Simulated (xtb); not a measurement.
**One shape, several levels: CH5P (SMILES C=[PH3])**

Aim: a comparison of 3 runs (GFN-FF, GFN2-xTB, GFN1-xTB) of CH5P. 

Program for the calculation: xtb 6.7.1.

4 further runs of the same task are left out: 4 set aside as unsound or not needed.

### 1 The molecule

The species is CH5P (7 atoms), meant as a singlet with charge 0. As SMILES, `C=[PH3]`. Geometry: relaxed at GFN2-xTB.

Bond lengths: C1–P2 1.692 Å, C1–H3 1.088 Å, C1–H4 1.088 Å, P2–H5 1.426 Å, P2–H6 1.380 Å, P2–H7 1.380 Å. Angles: C1–P2–H5 137.6°, C1–P2–H6 109.7°, C1–P2–H7 109.8°, P2–C1–H3 110.9°, P2–C1–H4 110.8°, H5–P2–H6 96.2°, H5–P2–H7 96.2°, H6–P2–H7 102.0°, H3–C1–H4 111.4°.

### 2 Energy and forces at GFN-FF (run 1)

File .CHRG:

```
0
```

File .UHF:

```
0
```

File coord:

```
$coord
     -0.532298054785     -1.984854937739      0.658097122901  c
      0.281758165182      1.001309181655     -0.146245904785  p
      0.797294349241     -3.344890829633     -0.123531396767  h
     -2.460404517002     -2.398081349411      0.075286688805  h
      0.561947857680      2.449519694524     -2.402295438669  h
     -1.268818811857      2.697829707299      1.087008261407  h
      2.620521011541      1.579187430566      0.851718461630  h
$end
```

Launch:

```
$ xtb coord --gfnff --grad | tee coord.out
```

The program printed:

```text
* xtb version 6.7.1
[...]
         ::                     SUMMARY                     ::
         :::::::::::::::::::::::::::::::::::::::::::::::::::::
         :: total energy              -0.699754303670 Eh    ::
         :: gradient norm              0.064169303284 Eh/a0 ::
         ::.................................................::
         :: bond energy               -0.737899123345 Eh    ::
         :: angle energy               0.011713580268 Eh    ::
         :: torsion energy             0.000015971166 Eh    ::
         :: repulsion energy           0.030159484245 Eh    ::
         :: electrostat energy        -0.001627196005 Eh    ::
         :: dispersion energy         -0.002115326215 Eh    ::
         :: HB energy                  0.000000000000 Eh    ::
         :: XB energy                  0.000000000000 Eh    ::
         :: bonded atm energy         -0.000001693784 Eh    ::
         :: external energy            0.000000000000 Eh    ::
         :: add. restraining           0.000000000000 Eh    ::
         :: total charge               0.000000000000 e     ::
[...]
molecular dipole:
                 x           y           z       tot (Debye)
 q only:        0.001       0.014      -0.050       0.133
           -------------------------------------------------
          | TOTAL ENERGY               -0.699754303670 Eh   |
          | GRADIENT NORM               0.064169303284 Eh/α |
           -------------------------------------------------
########################################################################
[WARNING] Runtime exception occurred
-1- gfnff_setup: Could not read topology file.
########################################################################
[...]
```

Standard error:

```text
normal termination of xtb
```

Wall time 0.022 s (1 thread of Intel Xeon 6975P-C (Granite Rapids), shared host).

### 3 Energy and forces at GFN2-xTB (run 2)

File mol.coord:

```
$coord
     -0.532298054785     -1.984854937739      0.658097122901  c
      0.281758165182      1.001309181655     -0.146245904785  p
      0.797294349241     -3.344890829633     -0.123531396767  h
     -2.460404517002     -2.398081349411      0.075286688805  h
      0.561947857680      2.449519694524     -2.402295438669  h
     -1.268818811857      2.697829707299      1.087008261407  h
      2.620521011541      1.579187430566      0.851718461630  h
$end
```

Launch:

```
$ xtb mol.coord --json --gfn 2 --grad | tee run.log
```

The program printed:

```text
* xtb version 6.7.1
[...]
          :  # basis functions                  19          :
[...]
          :  # electrons                        14          :
[...]
          :  Hamiltonian                  GFN2-xTB          :
[...]
          :  net charge                          0          :
          :  unpaired electrons                  0          :
[...]
   *** convergence criteria satisfied after 10 iterations ***
[...]
         ::                     SUMMARY                     ::
         :::::::::::::::::::::::::::::::::::::::::::::::::::::
         :: total energy              -7.128174384514 Eh    ::
         :: gradient norm              0.000440709278 Eh/a0 ::
         :: HOMO-LUMO gap              4.384889343588 eV    ::
         ::.................................................::
         :: SCC energy                -7.218114244448 Eh    ::
         :: -> isotropic ES            0.002820106076 Eh    ::
         :: -> anisotropic ES          0.001921893255 Eh    ::
         :: -> anisotropic XC          0.006118277378 Eh    ::
         :: -> dispersion             -0.002446188051 Eh    ::
         :: repulsion energy           0.089939859934 Eh    ::
         :: add. restraining           0.000000000000 Eh    ::
         :: total charge               0.000000000000 e     ::
         :::::::::::::::::::::::::::::::::::::::::::::::::::::
[...]
         7        2.0000           -0.3554511              -9.6723 (HOMO)
         8                         -0.1943094              -5.2874 (LUMO)
[...]
          | TOTAL ENERGY               -7.128174384514 Eh   |
          | GRADIENT NORM               0.000440709278 Eh/α |
          | HOMO-LUMO GAP               4.384889343588 eV   |
           -------------------------------------------------
[...]
```

Standard error:

```text
normal termination of xtb
```

It took 0.029 s on 1 thread of Intel Xeon 6975P-C (Granite Rapids), shared host.

### 4 Energy and forces at GFN1-xTB (run 3)

.CHRG is that of step 2.

.UHF is that of step 2.

File geom.xyz:

```xyz
7

C     -0.28168    -1.05034     0.34825
P      0.14910     0.52987    -0.07739
H      0.42191    -1.77004    -0.06537
H     -1.30199    -1.26901     0.03984
H      0.29737     1.29623    -1.27124
H     -0.67143     1.42763     0.57522
H      1.38672     0.83567     0.45071
```

Launch:

```
$ xtb --json --gfn 1 --grad -- geom.xyz > xtb.out 2> xtb.err
```

The program printed:

```text
* xtb version 6.7.1
[...]
          :  # basis functions                  24          :
[...]
          :  # electrons                        14          :
[...]
          :  Hamiltonian                  GFN1-xTB          :
[...]
          :  net charge                          0          :
          :  unpaired electrons                  0          :
[...]
   *** convergence criteria satisfied after 10 iterations ***
[...]
         ::                     SUMMARY                     ::
         :::::::::::::::::::::::::::::::::::::::::::::::::::::
         :: total energy              -7.383644964416 Eh    ::
         :: gradient norm              0.026187921823 Eh/a0 ::
         :: HOMO-LUMO gap              5.049098510744 eV    ::
         ::.................................................::
         :: SCC energy                -7.469318005103 Eh    ::
         :: -> electrostatic           0.005619469410 Eh    ::
         :: repulsion energy           0.087250827327 Eh    ::
         :: dispersion energy         -0.001577786639 Eh    ::
         :: halogen bond corr.         0.000000000000 Eh    ::
         :: add. restraining           0.000000000000 Eh    ::
         :: total charge              -0.000000000000 e     ::
         :::::::::::::::::::::::::::::::::::::::::::::::::::::
[...]
         7        2.0000           -0.3722503             -10.1294 (HOMO)
         8                         -0.1866993              -5.0803 (LUMO)
[...]
          | TOTAL ENERGY               -7.383644964416 Eh   |
          | GRADIENT NORM               0.026187921823 Eh/α |
          | HOMO-LUMO GAP               5.049098510744 eV   |
           -------------------------------------------------
[...]
```

Standard error:

```text
normal termination of xtb
```

It took 0.03 s on 1 thread of Intel Xeon 6975P-C (Granite Rapids), shared host.

### 5 Overview of the runs

```tsv
run	level	energy (Eh)	dipole moment (D)	dispersion energy (kJ/mol)	largest force (eV/Å)	wall time
1	GFN-FF	-0.699754	0.13	-5.55	2.224	0.022 s
2	GFN2-xTB	-7.128174	1.58	-6.42	0.014	0.029 s
3	GFN1-xTB	-7.383645	2.95	-4.14	1.066	0.03 s
```

### 6 What came out

```
                       quantity         value
            run 3: total energy   -7.38364 Eh
           run 3: dipole moment        2.95 D
             run 3: HOMO energy     -10.13 eV
             run 3: LUMO energy      -5.08 eV
           run 3: HOMO–LUMO gap       5.05 eV
       run 3: dispersion energy  -4.14 kJ/mol
run 3: largest force on an atom    1.066 eV/Å
```

**Reading.** The dipole moment (its size) runs from 0.13 D (GFN-FF) to 2.95 D (GFN1-xTB). Force-field and semi-empirical energies have zeros of their own, so their totals don't compare. All runs together took 0.081 s, the longest 0.03 s.
